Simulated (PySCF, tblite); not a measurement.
**H₁₀BrN₃, a gas-phase cluster of small molecules as drawn: NMR shifts, interaction energy, spin-spin couplings and core binding energies**

Aim: the NMR shifts, interaction energy, spin-spin couplings and core binding energies of `Br` with 3 × `N`.

Programs: tblite 0.8.0 and PySCF 2.14.0. All values are calculated, for the isolated system unless a continuum is named. Atoms count from 0, parts from 1.

## 1. The system as given

14 atoms, charge 0, multiplicity 1; geometry: rigid parts in contact. Parts: 1 = atoms 0–1, `Br`, charge 0; 2 = atoms 2–5, `N`, charge 0; 3 = atoms 6–9, `N`, charge 0; 4 = atoms 10–13, `N`, charge 0.

## 2. Docking the parts with GFN2-xTB

What the job is given:

```
{"job": {"kind": "dock", "xc": "GFN2-xTB", "basis": "xTB"}, "charge": 0, "multiplicity": 1, "parts": [{"atoms": "0-1", "charge": 0, "multiplicity": 1}, {"atoms": "2-5", "charge": 0, "multiplicity": 1}, {"atoms": "6-9", "charge": 0, "multiplicity": 1}, {"atoms": "10-13", "charge": 0, "multiplicity": 1}]}
Br     0.122516     0.033612     0.870661
H     -0.564294     0.765983    -0.271566
N     -1.308676     1.337311    -1.489228
H     -2.176907     0.819811    -1.561627
H     -1.543119     2.327609    -1.543980
H     -0.723651     1.063696    -2.277756
N     -2.880692     3.975956    -2.152144
H     -2.785066     4.255348    -3.121075
H     -3.861417     3.774198    -1.996419
H     -2.650938     4.784897    -1.586242
N      0.473724    -0.393480    -3.183477
H      0.345019    -1.015498    -3.973842
H      1.411489    -0.017325    -3.261705
H      0.463971    -0.971522    -2.350651
```

Method: GFN2-xTB search for minima from random contacts, gas phase.

The run is started by

```sh
> OMP_NUM_THREADS=1 python cluster_run.py task.json out
```

This one command runs all jobs of the session in turn.

Standard output:

```text
step      E/eV     max force
  0    -487.11014    0.116
  1    -487.11079    0.097
  2    -487.11190    0.088
  3    -487.11314    0.145
  4    -487.11450    0.158
  5    -487.11606    0.128
  6    -487.11838    0.197
  7    -487.12195    0.253
  8    -487.12628    0.211
  9    -487.12970    0.190
 10    -487.13245    0.207
 11    -487.13703    0.254
 12    -487.14984    0.510
 13    -487.15419    0.728
 14    -487.16513    0.595
 15    -487.17454    0.537
 16    -487.19440    0.652
 17    -487.20561    0.255
 18    -487.21073    0.239
 19    -487.21903    0.191
 20    -487.22162    0.151
 21    -487.22792    0.148
 22    -487.23059    0.162
 23    -487.23506    0.169
 24    -487.23914    0.174
 25    -487.24357    0.166
 26    -487.24721    0.167
 27    -487.25118    0.192
 28    -487.25600    0.186
 29    -487.26016    0.167
 30    -487.26277    0.146
 31    -487.26492    0.128
 32    -487.26688    0.120
 33    -487.26888    0.162
 34    -487.27077    0.171
 35    -487.27235    0.118
 36    -487.27369    0.086
 37    -487.27504    0.103
 38    -487.27648    0.107
 39    -487.27795    0.085
 40    -487.27942    0.120
 41    -487.28087    0.145
 42    -487.28279    0.164
 43    -487.28827    0.216
 44    -487.29394    0.210
 45    -487.29914    0.204
 46    -487.30356    0.138
 47    -487.30700    0.218
 48    -487.31135    0.199
 49    -487.31474    0.155
 50    -487.31990    0.157
 51    -487.32588    0.229
 52    -487.32896    0.267
 53    -487.33339    0.204
 54    -487.33930    0.295
 55    -487.34207    0.146
 56    -487.34476    0.099
 57    -487.34703    0.076
 58    -487.34763    0.124
 59    -487.34868    0.108
 60    -487.34955    0.092
 61    -487.35119    0.084
 62    -487.35274    0.087
 63    -487.35424    0.101
 64    -487.35541    0.128
 65    -487.35657    0.119
 66    -487.35792    0.102
 67    -487.35958    0.133
 68    -487.36140    0.157
 69    -487.36341    0.150
 70    -487.36586    0.141
 71    -487.36911    0.140
 72    -487.37296    0.153
 73    -487.37492    0.266
 74    -487.37722    0.285
 75    -487.37952    0.184
 76    -487.38088    0.085
 77    -487.38122    0.334
 78    -487.38358    0.120
 79    -487.38464    0.121
 80    -487.38926    0.252
 81    -487.39316    0.182
 82    -487.39900    0.161
 83    -487.40061    0.355
 84    -487.40111    0.326
 85    -487.40723    0.148
 86    -487.40919    0.129
 87    -487.41228    0.090
 88    -487.41324    0.085
 89    -487.41517    0.075
 90    -487.41645    0.080
 91    -487.41748    0.071
 92    -487.41817    0.056
 93    -487.41848    0.042
 94    -487.41859    0.017
 95    -487.41863    0.012

distinct minima (kcal/mol above the one taken): 0.00 1.63
by PBE0-D3(BJ)/def2-SVP single points: 0.00 3.54
binding energy -28.147 kcal/mol
```

Along the way:

```csv
step,energy from step 0 (eV),largest force (eV/Å)
0,0.0000,0.1157
4,-0.0044,0.1577
8,-0.0161,0.2113
12,-0.0397,0.5091
16,-0.0843,0.6525
20,-0.1115,0.1519
24,-0.1290,0.1734
28,-0.1459,0.1859
32,-0.1567,0.1196
36,-0.1635,0.0856
40,-0.1693,0.1200
44,-0.1838,0.2102
48,-0.2012,0.1987
52,-0.2188,0.2669
56,-0.2346,0.0990
60,-0.2394,0.0916
64,-0.2453,0.1284
68,-0.2513,0.1564
72,-0.2628,0.1532
76,-0.2707,0.0843
80,-0.2791,0.2523
84,-0.2910,0.3258
88,-0.3031,0.0854
92,-0.3080,0.0561
95,-0.3085,0.0120
```

Close pairs (by a distance rule), those that changed most:

```csv
bond,before (Å),after (Å),change (Å)
Br0–H1,1.521,2.048,+0.527
H1–N2,1.537,1.080,-0.457
N2–H4,1.019,1.059,+0.040
N2–H5,1.019,1.059,+0.040
N10–H13,1.014,1.021,+0.007
N6–H9,1.014,1.021,+0.007
N2–H3,1.013,1.012,-0.001
N10–H11,1.014,1.013,-0.001
```

Bonds of the start that broke: Br0–H1.

Bonds that formed: H1–N2.

Contacts between the parts in the structure taken on (a selection, picked against the atoms' radii; other short pairs can be missing):

```csv
atoms,distance (Å),kind (by distance and angle),angle (°)
H1···N2,1.08,bonding distance,–
H4···N6,1.66,hydrogen bond,156
H5···N10,1.66,hydrogen bond,156
H13···Br0,2.66,hydrogen bond,142
H9···Br0,2.68,hydrogen bond,142
```

Minima and a leading contact of each: 0.00 kcal/mol, H1···N2 1.08 Å (bond); 1.63 kcal/mol, H5···N6 1.55 Å (hydrogen bond).

## 3. Geometry optimisation at PBE0-D3(BJ)/def2-SVPD

What the job is given:

```
{"job": {"xc": "PBE0", "basis": "def2-SVPD", "d3": "d3bj", "grid": 2, "kind": "geom", "shake": 0.01}, "charge": 0, "multiplicity": 1, "parts": [{"atoms": "0-1", "charge": 0, "multiplicity": 1}, {"atoms": "2-5", "charge": 0, "multiplicity": 1}, {"atoms": "6-9", "charge": 0, "multiplicity": 1}, {"atoms": "10-13", "charge": 0, "multiplicity": 1}]}
Br     0.022476     1.596603     0.262679
H     -1.516450     0.840328    -0.884255
N     -2.056439     0.742331    -1.829077
H     -2.805233     0.131054    -1.785249
H     -2.273235     1.747067    -2.052033
H     -1.266560     0.414520    -2.464116
N     -2.106292     3.403517    -1.938828
H     -1.783134     3.952186    -2.738910
H     -2.864640     3.927427    -1.471629
H     -1.346919     3.355821    -1.262414
N      0.303057     0.156473    -2.926521
H      0.653745    -0.791003    -3.018120
H      0.668690     0.708229    -3.711340
H      0.686414     0.541434    -2.064828
```

Standard output:

```text
step   0  E = -2743.57519544  max force = 0.045742
step   1  E = -2743.58089147  max force = 0.010159
step   2  E = -2743.58116939  max force = 0.001741
step   3  E = -2743.58119498  max force = 0.000552
step   4  E = -2743.58120033  max force = 0.000445
optimisation converged
```

It took 59 s on 1 thread of Intel Xeon Platinum 8488C, shared host; peak memory 0.76 GiB.

Along the way:

```csv
step,energy from step 0 (eV),largest force component (eV/Å)
0,0.0000,2.3521
1,-0.1550,0.5224
2,-0.1626,0.0895
3,-0.1633,0.0284
4,-0.1634,0.0229
```

Close pairs (by a distance rule), those that changed most:

```csv
bond,before (Å),after (Å),change (Å)
N2–H3,0.968,1.016,+0.048
H1–N2,1.093,1.058,-0.035
N6–H8,1.033,1.016,-0.017
N6–H9,1.018,1.030,+0.012
N10–H13,1.019,1.030,+0.011
N10–H12,1.027,1.016,-0.010
N2–H5,1.065,1.058,-0.007
N6–H7,1.023,1.016,-0.006
```

The final coordinates are the input of the step that follows.

```csv
at the end point,value
point group (found at 0.08 Å tolerance),Cs
"rotational constants (GHz, main isotopes)","2.458, 1.824, 1.259"
dipole moment (D),7.67
```

Contacts at the end point (a selection, picked against the atoms' radii; other short pairs can be missing):

```csv
atoms,distance (Å),kind (by distance and angle),angle (°)
H1···N2,1.06,bonding distance,–
H5···N10,1.79,hydrogen bond,153
H4···N6,1.79,hydrogen bond,153
H13···Br0,2.54,hydrogen bond,150
H9···Br0,2.55,hydrogen bond,150
```

Against the parts relaxed at this level the binding energy is -43.31 kcal/mol, without counterpoise. A hydrogen has moved between the parts, so this holds the energy of that transfer.

## 4. Nuclear shieldings: PBE0/pcSseg-1

What the job is given:

```
{"job": {"kind": "nmr", "xc": "PBE0", "basis": "pcSseg-1"}, "charge": 0, "multiplicity": 1, "parts": [{"atoms": "0-1", "charge": 0, "multiplicity": 1}, {"atoms": "2-5", "charge": 0, "multiplicity": 1}, {"atoms": "6-9", "charge": 0, "multiplicity": 1}, {"atoms": "10-13", "charge": 0, "multiplicity": 1}]}
Br     0.032934     1.646581     0.153675
H     -1.639570     0.762919    -0.941424
N     -2.132888     0.694699    -1.874644
H     -2.946098     0.085922    -1.859940
H     -2.361717     1.705015    -2.087156
H     -1.362560     0.359281    -2.517237
N     -2.109267     3.467601    -1.891164
H     -1.720387     4.034585    -2.639478
H     -2.808933     4.033135    -1.418335
H     -1.355067     3.289304    -1.213139
N      0.358609     0.133939    -2.954982
H      0.764905    -0.796864    -2.991795
H      0.783356     0.676990    -3.701603
H      0.647547     0.559789    -2.063065
```

With the program's defaults for keys left out, this is: GIAO PBE0/pcSseg-1 NMR shielding, non-relativistic, gas phase.

Standard output:

```text
coarse grid: 47416 points
cycle   1  E = -2743.6217865128  dE = -1.457e+00  |g| = 7.800e-01  |ddm| = 2.693e+00
cycle   2  E = -2743.6286395096  dE = -6.853e-03  |g| = 5.449e-01  |ddm| = 1.120e+00
cycle   3  E = -2743.6821730735  dE = -5.353e-02  |g| = 2.138e-01  |ddm| = 5.736e-01
cycle   4  E = -2743.6905544861  dE = -8.381e-03  |g| = 2.431e-02  |ddm| = 1.386e-01
cycle   5  E = -2743.6906756664  dE = -1.212e-04  |g| = 1.213e-02  |ddm| = 3.634e-02
cycle   6  E = -2743.6906967727  dE = -2.111e-05  |g| = 9.078e-04  |ddm| = 7.578e-03
cycle   7  E = -2743.6906969033  dE = -1.306e-07  |g| = 6.302e-04  |ddm| = 1.614e-03
final grid: 99776 points
cycle   8  E = -2743.6907099655  dE =  3.356e-09  |g| = 7.643e-04  |ddm| = 1.688e-03
cycle   9  E = -2743.6907099183  dE =  4.720e-08  |g| = 9.395e-04  |ddm| = 1.514e-03
cycle  10  E = -2743.6907100710  dE = -1.527e-07  |g| = 4.242e-05  |ddm| = 7.732e-04
cycle  11  E = -2743.6907100714  dE = -3.865e-10  |g| = 5.647e-06  |ddm| = 4.050e-05
converged SCF energy = -2743.6907100714

GIAO shielding tensors (ppm)
atom      isotropic    diamagn.    paramagn.     s11        s22        s33       span
  0 Br    2912.072    3127.461    -215.389   2781.207   2834.578   3120.432    339.225
  1 H       20.645      29.036      -8.391      7.596     11.343     42.996     35.400
  2 N      205.894     321.493    -115.599    197.294    205.343    215.044     17.750
  3 H       29.487      29.459       0.028     24.266     24.360     39.834     15.568
  4 H       20.327      26.122      -5.794      7.667     13.740     39.575     31.908
  5 H       20.297      27.502      -7.205      7.630     13.687     39.574     31.945
  6 N      239.302     317.714     -78.412    220.543    233.101    264.261     43.718
  7 H       30.994      28.714       2.281     24.906     26.932     41.145     16.239
  8 H       30.925      28.661       2.264     24.861     26.443     41.471     16.610
  9 H       27.522      31.242      -3.720     17.273     20.708     44.586     27.313
 10 N      239.229     317.928     -78.698    220.497    233.032    264.159     43.662
 11 H       30.925      31.916      -0.990     24.859     26.356     41.561     16.702
 12 H       30.999      29.976       1.023     24.924     27.031     41.041     16.117
 13 H       27.491      31.648      -4.157     17.178     20.699     44.597     27.419

== part 1 alone, relaxed ==
coarse grid: 9808 points
cycle   1  E = -2574.1677973678  dE = -1.236e+00  |g| = 6.758e-01  |ddm| = 1.158e+00
cycle   2  E = -2574.1761277009  dE = -8.330e-03  |g| = 3.042e-01  |ddm| = 2.907e-01
cycle   3  E = -2574.1819070827  dE = -5.779e-03  |g| = 5.633e-02  |ddm| = 1.486e-01
cycle   4  E = -2574.1822883765  dE = -3.813e-04  |g| = 6.184e-03  |ddm| = 3.894e-02
cycle   5  E = -2574.1822995159  dE = -1.114e-05  |g| = 7.627e-04  |ddm| = 6.567e-03
cycle   6  E = -2574.1822996455  dE = -1.296e-07  |g| = 2.332e-04  |ddm| = 1.037e-03
final grid: 18448 points
cycle   7  E = -2574.1822892590  dE = -1.920e-09  |g| = 2.633e-04  |ddm| = 5.304e-04
cycle   8  E = -2574.1822892595  dE = -4.984e-10  |g| = 2.781e-04  |ddm| = 4.613e-04
cycle   9  E = -2574.1822892686  dE = -9.149e-09  |g| = 7.721e-06  |ddm| = 2.098e-04
cycle  10  E = -2574.1822892686  dE = -1.592e-11  |g| = 3.073e-07  |ddm| = 1.139e-05
converged SCF energy = -2574.1822892686

GIAO shielding tensors (ppm)
atom      isotropic    diamagn.    paramagn.     s11        s22        s33       span
  0 Br    2581.345    3121.876    -540.530   2308.746   2308.746   3126.544    817.798
  1 H       30.793      28.184       2.609     22.084     22.084     48.211     26.128

== part 2 alone, relaxed ==
coarse grid: 2928 points
cycle   1  E = -56.4477799877  dE = -8.799e-02  |g| = 3.693e-01  |ddm| = 1.416e+00
cycle   2  E = -56.4340346470  dE =  1.375e-02  |g| = 4.561e-01  |ddm| = 4.923e-01
cycle   3  E = -56.4772098323  dE = -4.318e-02  |g| = 1.823e-02  |ddm| = 2.710e-01
cycle   4  E = -56.4772701155  dE = -6.028e-05  |g| = 2.262e-03  |ddm| = 1.105e-02
cycle   5  E = -56.4772710358  dE = -9.204e-07  |g| = 1.492e-04  |ddm| = 1.346e-03
final grid: 27112 points
cycle   6  E = -56.4793231865  dE = -3.943e-06  |g| = 5.723e-03  |ddm| = 7.444e-03
cycle   7  E = -56.4793190778  dE =  4.109e-06  |g| = 7.354e-03  |ddm| = 7.255e-03
cycle   8  E = -56.4793298339  dE = -1.076e-05  |g| = 5.580e-05  |ddm| = 4.026e-03
cycle   9  E = -56.4793298347  dE = -7.661e-10  |g| = 1.392e-05  |ddm| = 4.423e-05
converged SCF energy = -56.4793298347

GIAO shielding tensors (ppm)
atom      isotropic    diamagn.    paramagn.     s11        s22        s33       span
  0 N      266.589     312.339     -45.750    227.507    286.129    286.132     58.625
  1 H       31.637      30.684       0.953     25.877     26.685     42.349     16.471
  2 H       31.637      30.683       0.954     25.877     26.685     42.349     16.471
  3 H       31.637      30.681       0.956     25.877     26.685     42.349     16.471
```

It took 13 s on 1 thread of Intel Xeon Platinum 8488C, shared host; peak memory 0.8 GiB.

No reference compound was run at this level, so shieldings alone are listed. Each atom is listed at this fixed geometry, with no averaging over motion; a spectrum would average atoms that exchange fast.

```csv
atoms,σ (ppm)
H5,20.30
H4,20.33
H1,20.65
H13,27.49
H9,27.52
H3,29.49
H8,30.92
H11,30.93
H7,30.99
H12,31.00
Br0,2912
N2,205.9
N10,239.2
N6,239.3
```

The run also stored atomic charges by several schemes (e):

```csv
atoms,Mulliken,IAO,Hirshfeld,ESP fit
Br0,-0.72,-0.76,-0.52,-0.68
N2,-0.27,-0.52,-0.11,-0.32
N6,-0.53,-0.71,-0.25,-0.80
N10,-0.53,-0.71,-0.25,-0.79
```

(Continued in part 2 of 3.)
